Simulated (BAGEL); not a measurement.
# PBE0/def2-SVP (density fitting with qzvpp-jkfit) run of C3H2FP (SMILES C#C/P=C/F)

What is the energy change on altering one bond length of C3H2FP at PBE0/def2-SVP (density fitting with qzvpp-jkfit)? 

The results are computed with BAGEL 1.2.2.

## (1) The molecule

C3H2FP has 7 atoms, charge 0, and is taken as a singlet. SMILES: `C#C/P=C/F`. The shape is that of a GFN2-xTB optimisation.

Bond lengths: C1–C2 1.203 Å, C2–P3 1.758 Å, P3–C4 1.677 Å, C4–F5 1.344 Å, C1–H6 1.051 Å, C4–H7 1.083 Å. Angles: C1–C2–P3 172.1°, C2–P3–C4 96.4°, P3–C4–F5 120.6°, C2–C1–H6 176.2°, P3–C4–H7 127.5°, F5–C4–H7 111.8°.

## (2) The energy at PBE0/def2-SVP (density fitting with qzvpp-jkfit)

Input file job.json:

```json
{ "bagel": [

{
  "title": "molecule",
  "basis": "svp",
  "df_basis": "qzvpp-jkfit",
  "angstrom": true,
  "geometry": [
    { "atom": "C", "xyz": [   -0.552840,   -0.761310,    1.885200 ] },
    { "atom": "C", "xyz": [   -0.526140,   -0.029430,    0.930460 ] },
    { "atom": "P", "xyz": [   -0.664840,    1.162450,   -0.354740 ] },
    { "atom": "C", "xyz": [    0.467130,    0.466980,   -1.378570 ] },
    { "atom": "F", "xyz": [    0.754050,    1.029600,   -2.564440 ] },
    { "atom": "H", "xyz": [   -0.523740,   -1.436650,    2.690400 ] },
    { "atom": "H", "xyz": [    1.046380,   -0.431640,   -1.208310 ] }
  ]
},
{
  "title": "ks",
  "xc_func": "pbe0"
},
{
  "title": "print",
  "file": "orbitals.molden",
  "orbitals": true
}

]}
```

The run is started by

```
BAGEL_NUM_THREADS=1 BAGEL job.json > job.out
```

The log of the run:

```text
* using 1 threads per process

  ===============================================================
  ===============================================================

  *** Geometry ***

  { "atom" : "C", "xyz" : [     -1.044716,     -1.438667,      3.562512 ] },
  { "atom" : "C", "xyz" : [     -0.994261,     -0.055615,      1.758315 ] },
  { "atom" : "P", "xyz" : [     -1.256366,      2.196712,     -0.670361 ] },
  { "atom" : "C", "xyz" : [      0.882748,      0.882464,     -2.605120 ] },
  { "atom" : "F", "xyz" : [      1.424948,      1.945662,     -4.846089 ] },
  { "atom" : "H", "xyz" : [     -0.989725,     -2.714875,      5.084119 ] },
  { "atom" : "H", "xyz" : [      1.977372,     -0.815681,     -2.283375 ] },

  Number of auxiliary basis functions:      466

  Since a DF basis is specified, we compute 2- and 3-index integrals:
    o Being stored without compression. Storage requirement is 0.026 GB

  Number of basis functions:       84
  Number of electrons      :       44

    * METHOD: MOLECULE                             0.19

  *** Kohn-Sham DFT ***

    * Removing 11705 points whose weight is below 1.00e-10
    * Grid points: 92637

  === Nuclear Repulsion ===
   180.2801370977

       - DIIS with orbital gradients will be used.

  === KS iteration (pbe0 / svp) ===
      0       -516.90482178          0.11825474           0.32
      1       -445.46266828          0.17319067           0.31
      2       -427.15375201          0.22409313           0.31
      3       -530.22681485          0.10064743           0.31
      4       -541.29660158          0.10623819           0.32
      5       -541.22923663          0.12662206           0.32
      6       -548.04662765          0.10236367           0.32
      7       -544.96794156          0.10244611           0.32
      8       -552.07980467          0.07100957           0.32
      9       -532.90045689          0.10574298           0.31
[... 19 lines of this table left out ...]
     29       -555.96054076          0.00000008           0.31
     30       -555.96054076          0.00000004           0.31
     31       -555.96054076          0.00000001           0.31
     32       -555.96054076          0.00000001           0.31
    * SCF iteration converged.

    * Permanent dipole moment:
           (   -0.191732,     0.546620,    -0.365343) a.u.

    * METHOD: KS                                  10.71

    * METHOD: PRINT                                0.01

  ===============================================================
```

Wall time 11 s (1 thread of Arm Neoverse V2, shared host); peak memory 0.38 GiB.

## (3) The distorted shape, same level

Input file job.json:

```json
{ "bagel": [

{
  "title": "molecule",
  "basis": "svp",
  "df_basis": "qzvpp-jkfit",
  "angstrom": true,
  "geometry": [
    { "atom": "C", "xyz": [      -1.118813,      -0.413582,       2.397104 ] },
    { "atom": "C", "xyz": [      -1.092113,       0.318298,       1.442364 ] },
    { "atom": "P", "xyz": [      -1.230813,       1.510178,       0.157164 ] },
    { "atom": "C", "xyz": [       0.467130,       0.466980,      -1.378570 ] },
    { "atom": "F", "xyz": [       0.754050,       1.029600,      -2.564440 ] },
    { "atom": "H", "xyz": [      -1.089713,      -1.088922,       3.202304 ] },
    { "atom": "H", "xyz": [       1.046380,      -0.431640,      -1.208310 ] }
  ]
},

{
  "title": "ks",
  "xc_func": "pbe0"
},

{
  "title": "print",
  "file": "orbitals.molden",
  "orbitals": true
}

]}
```

The run is started by

```
BAGEL_NUM_THREADS=1 BAGEL job.json > job.out
```

The log of the run:

```text
* using 1 threads per process

  ===============================================================
  ===============================================================

  *** Geometry ***

  { "atom" : "C", "xyz" : [     -2.114250,     -0.781557,      4.529870 ] },
  { "atom" : "C", "xyz" : [     -2.063794,      0.601496,      2.725673 ] },
  { "atom" : "P", "xyz" : [     -2.325899,      2.853823,      0.296997 ] },
  { "atom" : "C", "xyz" : [      0.882748,      0.882464,     -2.605120 ] },
  { "atom" : "F", "xyz" : [      1.424948,      1.945662,     -4.846089 ] },
  { "atom" : "H", "xyz" : [     -2.059259,     -2.057764,      6.051478 ] },
  { "atom" : "H", "xyz" : [      1.977372,     -0.815681,     -2.283375 ] },

  Number of auxiliary basis functions:      466

  Since a DF basis is specified, we compute 2- and 3-index integrals:
    o Being stored without compression. Storage requirement is 0.026 GB

  Number of basis functions:       84
  Number of electrons      :       44

    * METHOD: MOLECULE                             0.20

  *** Kohn-Sham DFT ***

    * Removing 10699 points whose weight is below 1.00e-10
    * Grid points: 93643

  === Nuclear Repulsion ===
   159.5364751832

       - DIIS with orbital gradients will be used.

  === KS iteration (pbe0 / svp) ===
      0       -528.52946241          0.10984927           0.35
      1       -506.21249623          0.18758461           0.36
      2       -505.00168814          0.14571636           0.36
      3       -499.00016881          0.18075261           0.37
      4       -540.80208208          0.10406933           0.36
      5       -550.76687509          0.07897522           0.36
      6       -554.79808572          0.04016889           0.36
      7       -554.15566227          0.04680894           0.36
      8       -555.68275492          0.01725100           0.36
      9       -555.81414291          0.00509777           0.34
     10       -555.77129061          0.00829477           0.32
     11       -555.82140439          0.00260222           0.32
     12       -555.82552517          0.00126996           0.32
     13       -555.82649542          0.00042438           0.32
     14       -555.82660794          0.00006448           0.32
     15       -555.82661007          0.00003342           0.31
     16       -555.82661043          0.00001757           0.32
     17       -555.82661060          0.00000657           0.32
     18       -555.82661061          0.00000586           0.32
     19       -555.82661063          0.00000251           0.32
     20       -555.82661063          0.00000107           0.32
     21       -555.82661063          0.00000032           0.32
     22       -555.82661063          0.00000020           0.31
     23       -555.82661063          0.00000008           0.32
     24       -555.82661063          0.00000010           0.32
     25       -555.82661063          0.00000003           0.31
     26       -555.82661063          0.00000001           0.32
     27       -555.82661063          0.00000001           0.32
    * SCF iteration converged.

    * Permanent dipole moment:
           (   -0.424133,     0.651450,    -0.110070) a.u.

    * METHOD: KS                                   9.70

    * METHOD: PRINT                                0.01

  ===============================================================
```

Run time: 10 s. Hardware: 1 thread of Arm Neoverse V2, shared host; peak memory 0.38 GiB.

## (4) Outcome

Level: PBE0/def2-SVP (density fitting with qzvpp-jkfit).

| quantity | value |
| --- | --- |
| first shape: total energy | -555.96054 Eh |
| first shape: dipole moment | 1.74 D |
| first shape: HOMO energy | -7.16 eV |
| first shape: LUMO energy | -1.99 eV |
| first shape: HOMO–LUMO gap | 5.17 eV |
| distorted shape: total energy | -555.82661 Eh |
| distorted shape: dipole moment | 2.00 D |
| distorted shape: HOMO energy | -5.72 eV |
| distorted shape: LUMO energy | -3.31 eV |
| distorted shape: HOMO–LUMO gap | 2.41 eV |
| energy change with the P3–C4 bond stretched from 1.677 to 2.516 Å | 3.644 eV |

**Reading.** With the P3–C4 bond stretched from 1.677 to 2.516 Å the energy rises by 3.64 eV (352 kJ/mol). The first shape isn't relaxed at this level, so the change isn't measured from a minimum. A restricted reference can't describe the breaking bond well at this length.
